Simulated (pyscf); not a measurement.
# Substitution at O: •C≡CH (SMILES [C]#C) + H₂O (SMILES O) -> HC≡C–OH (SMILES C#CO) + H• (SMILES [H])

Gas phase, doublet surface, charge 0. Bonds broken: O5–H6. Bonds formed: C1–O5. Single points on ωB97X-D3(BJ)/def2-SVP structures (PySCF, gas phase). Correlated levels are frozen-core, on RHF or UHF. ΔMP2 is the change of the MP2 total energy from the triple- to the quadruple-zeta basis.

Transition state (Å):

```xyz
6

C      0.9821     0.1375    -0.0459
C     -0.2357     0.1657    -0.2536
H      2.6946    -0.7296     0.4116
H     -1.1986     0.4284    -0.6593
O      1.8705    -0.4718     0.8686
H      1.5326    -1.3918     1.5907
```

One imaginary mode, 1976i cm⁻¹; descent along it reached the two sides named, in the forms told below.

```csv
bond,change,reactant side (Å),saddle,product side
O5–H6,breaks,0.968,1.217,3.3
C1–O5,forms,2.258,1.413,1.310
```

Electronic energies relative to the separated reactants (kJ/mol):

```json
[
 {"level": "ωB97X-D3(BJ)/def2-TZVP", "barrier": "105.2", "reaction energy": "-38.6", "reverse barrier": "143.8"},
 {"level": "PBE/def2-TZVP", "barrier": "41.2", "reaction energy": "-47.5", "reverse barrier": "88.7"},
 {"level": "r²SCAN/def2-TZVP", "barrier": "73.8", "reaction energy": "-22.7", "reverse barrier": "96.5"},
 {"level": "B3LYP-D3(BJ)/def2-TZVP", "barrier": "76.9", "reaction energy": "-26.7", "reverse barrier": "103.6"},
 {"level": "PBE0-D3(BJ)/def2-TZVP", "barrier": "75.8", "reaction energy": "-42.2", "reverse barrier": "118.0"},
 {"level": "M06-2X/def2-TZVP", "barrier": "110.6", "reaction energy": "-28.3", "reverse barrier": "138.9"},
 {"level": "ωB97M-D3(BJ)/def2-TZVP", "barrier": "98.2", "reaction energy": "-33.7", "reverse barrier": "131.9"},
 {"level": "HF/def2-TZVP", "barrier": "242.0", "reaction energy": "+17.8", "reverse barrier": "224.1"},
 {"level": "MP2/def2-QZVPP", "barrier": "123.4", "reaction energy": "-81.5", "reverse barrier": "204.9"},
 {"level": "CCSD/def2-TZVPP", "barrier": "146.8", "reaction energy": "+2.3", "reverse barrier": "144.5"},
 {"level": "CCSD(T)/def2-TZVPP", "barrier": "128.1", "reaction energy": "-5.4", "reverse barrier": "133.5"},
 {"level": "CCSD(T)/def2-TZVPP + ΔMP2(QZVPP)", "barrier": "127.7", "reaction energy": "-5.9", "reverse barrier": "133.6"}
]
```

With CCSD(T)/def2-TZVPP + ΔMP2(QZVPP) energies and thermal terms (ideal gas, 1 atm, RRHO with modes under 100 cm⁻¹ raised to 100, one conformer, R ln 2 for rigid chiral ones), in kJ/mol:

```csv
T (K),ΔH‡,ΔG‡,ΔH,ΔG
298,112.7,149.7,-18.7,-7.8
600,113.1,187.4,-16.2,+2.4
900,115.6,224.1,-12.2,+10.9
1200,118.6,259.8,-8.1,+18.0
```

On the reactant side the descent ends in a complex, 26.7 kJ/mol under the separated species and 131.9 kJ/mol under the saddle at ωB97X-D3(BJ)/def2-TZVP. The same reactants have a lower exit, to H₂C=C•–OH (barrier +73.3 kJ/mol at ωB97M-D3(BJ), against +98.2 kJ/mol here). HC≡C–OH lies 153.5 kJ/mol over its isomer H₂C=C=O, and others may lie lower still (electronic energy, ωB97M-D3(BJ)). This is the saddle that the search found; another between the same sides may lie lower. The angle at the attacked O is 122°. The CCSD(T) − MP2 part came from the unnamed code, without density fitting, on the same reference. An open-shell T1 diagnostic exceeds 0.045. A UHF reference is spin-contaminated (<S²> up to 1.15), which harms MP2 most. C₂H has a Π state close over its Σ ground state, and the state reached was not checked.
